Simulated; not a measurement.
# NaSi: the cost of one run

All numbers are computed with an electronic-structure code through its Python package. The levels of theory stand in the script.

### 1 The structure

Bond lengths: Na1–Si2 2.690 Å.

The script holds or builds the structure itself.

### 2 The code

Input file x2c.py:

```python
import dft as az
import numpy as np

geometry_ang = [
    ("Na", (0.0, 0.0, 0.0)),
    ("Si", (0.0, 0.0, 2.69)),
]
molecule = az.Crystal.molecule()
for symbol, xyz in geometry_ang:
    molecule = molecule.atom(symbol, xyz)

job = (
    molecule.calculation()
    .functional("pbe", dispersion="d4")
    .spin("collinear", total=1)
    .forces()
)
sets = {"none": "cc-pVTZ", "scalar": "cc-pVTZ-DK"}
found = {kind: job.basis(gaussian=basis).pseudopotentials(relativity=kind).run().report for kind, basis in sets.items()}
for kind, each in found.items():
    dipole = 4.803205 * np.linalg.norm(each["charge_distribution"]["dipole_moment_e_ang"])
    print(f"{kind:7s} E = {each['free_energy_ev']:.4f} eV  dipole {dipole:.3f} D  largest force component {np.abs(each['forces_ev_ang']).max():.4f} eV/A")
print(f"relativity lowers the total energy by {found['none']['free_energy_ev'] - found['scalar']['free_energy_ev']:.3f} eV")
```

### 3 The input behind the calls

The package turns the script's settings into the engine's input (first run):

```yaml
crystal:
  periodic: [false, false, false]
  atoms:
    - { symbol: Na, position_ang: [0.0, 0.0, 0.0] }
    - { symbol: Si, position_ang: [0.0, 0.0, 2.69] }
basis:
  gaussian:
    orbitals: cc-pVTZ
hamiltonian:
  xc: pbe
  dispersion: d4
  pseudopotentials:
    relativity: none
magnetization:
  spin_polarized: true
  initial_magnetization: 1.0
output:
  forces: true
```

### 4 Launch

Run with:

```bash
> python x2c.py
```

Q: Estimate wall time and peak memory on 1 thread of Arm Neoverse V2, shared host.

About 44 s, with a peak of 0.21 GiB.
